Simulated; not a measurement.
# CH₇NSi (built from SMILES C[SiH].N): search for a transition state

Is there a first-order saddle for this insertion of a carbenoid, which should form Si1–H3, Si1–N4 and break H3–N4, and which two structures does it connect?

Program: an electronic-structure code, Gaussian basis. Level of theory: PBE0-D4, def2-SVP first, then def2-TZVP. These are calculated values, not measurements.

90 further runs of the same task are left out: 90 set aside as unsound or not needed.

**1. Starting geometry**

The guess: 10 atoms, charge 0, spin multiplicity 1.

Atoms are counted from 1 here; the program's logs count them from 0.

Bond lengths: Si1–C2 1.899 Å, Si1–H3 1.563 Å, Si1–H5 1.469 Å, C2–H6 1.087 Å, C2–H7 1.089 Å, C2–H8 1.088 Å, N4–H9 1.009 Å, N4–H10 1.009 Å. Angles: C2–Si1–H3 117.3°, C2–Si1–H5 104.9°, H3–Si1–H5 116.6°, Si1–C2–H6 111.7°, Si1–C2–H7 111.2°, Si1–C2–H8 111.0°, H6–C2–H7 107.6°, H6–C2–H8 107.4°, H7–C2–H8 107.8°, H9–N4–H10 110.2°.

Geometry (Å):

| atom | x (Å) | y (Å) | z (Å) |
| --- | --- | --- | --- |
| Si1 | -0.8922 | 0.3699 | 0.4678 |
| C2 | 0.8404 | 1.1257 | 0.6482 |
| H3 | -0.9857 | -1.1854 | 0.3385 |
| N4 | -0.3741 | -1.4160 | -0.8384 |
| H5 | -1.5413 | 1.1579 | -0.5885 |
| H6 | 1.4892 | 0.5012 | 1.2570 |
| H7 | 1.3187 | 1.2493 | -0.3219 |
| H8 | 0.7920 | 2.1037 | 1.1232 |
| H9 | 0.3981 | -2.0366 | -0.6467 |
| H10 | -1.0451 | -1.8698 | -1.4393 |

Distances that are to change: Si1–H3 1.56 Å, Si1–N4 2.27 Å, H3–N4 1.35 Å.

**2. Constrained relaxation of the guess**

hold/in.yaml

```yaml
crystal:
  periodic: [false, false, false]
  atoms:
    - {symbol: Si, position_ang: [-0.892200, 0.369900, 0.467800]}
    - {symbol: C, position_ang: [0.840400, 1.125700, 0.648200]}
    - {symbol: H, position_ang: [-0.985700, -1.185400, 0.338500]}
    - {symbol: N, position_ang: [-0.374100, -1.416000, -0.838400]}
    - {symbol: H, position_ang: [-1.541300, 1.157900, -0.588500]}
    - {symbol: H, position_ang: [1.489200, 0.501200, 1.257000]}
    - {symbol: H, position_ang: [1.318700, 1.249300, -0.321900]}
    - {symbol: H, position_ang: [0.792000, 2.103700, 1.123200]}
    - {symbol: H, position_ang: [0.398100, -2.036600, -0.646700]}
    - {symbol: H, position_ang: [-1.045100, -1.869800, -1.439300]}
basis:
  gaussian: {orbitals: def2-SVP}
hamiltonian: {xc: pbe0, dispersion: d4}
relax: {f_tol: 0.08, max_steps: 120, escape_saddle: false, constraints: [{distance: [0, 2]}, {distance: [0, 3]}, {distance: [2, 3]}]}
```

On the command line:

```console
$ dft run in.yaml --threads 2 --pin off --events-out ev --progress --plain --max-ram 4352MiB
```

After this run come: A starting Hessian; Saddle search in the small basis; Saddle search in triple zeta; Checking the order of the point; Relaxing after a step of 0.30 Å one way along the mode; Relaxing after a step of 0.30 Å the other way along the mode.

What does the calculation give? Wanted: imaginary mode; barrier from the start side; barrier from the end side; energy of the step; pairs that change; zero-point energy at the saddle.

The runs gave:

```
                       quantity                                          value
                 imaginary mode                                     1551i cm⁻¹
    barrier from the start side                                   133.1 kJ/mol
      barrier from the end side                                   301.6 kJ/mol
             energy of the step                                  -168.5 kJ/mol
              pairs that change  Si1–H3 formed, Si1–N4 tightened, H3–N4 broken
zero-point energy at the saddle                                       2.080 eV
```

What this shows: One imaginary mode, 1551i cm⁻¹, makes this a first-order saddle. The two relaxations end on the structures that were planned. At PBE0-D4/def2-TZVP the electronic barrier is 133.1 kJ/mol, about 54 kT at 298 K, and the step runs 168.5 kJ/mol downhill. The barrier is thin enough for tunnelling; the leading (Wigner) term alone is a factor of 3.3 at 298 K. The ends are the nearest minima, not always the lowest complexes.

Run times: 98 of the runs behind this (inputs of 4 to 10 atoms) needed 0.15 to 57 s of wall time each (median 1.6 s), on 2 threads (processor not recorded). Of these: PBE0-D4/def2-TZVP relaxation (2 runs, 4 to 6 atoms), 0.7 to 6.5 s each; PBE0-D4/def2-SVP (2 runs, 10 atoms), 6 to 35 s each; PBE0-D4/def2-TZVP (2 runs, 10 atoms), 20 to 24 s each; PBE0-D4/def2-TZVP vibrational analysis (5 runs, 4 to 10 atoms), 1.4 to 57 s each. This isn't a like-for-like benchmark. The program was a development build.
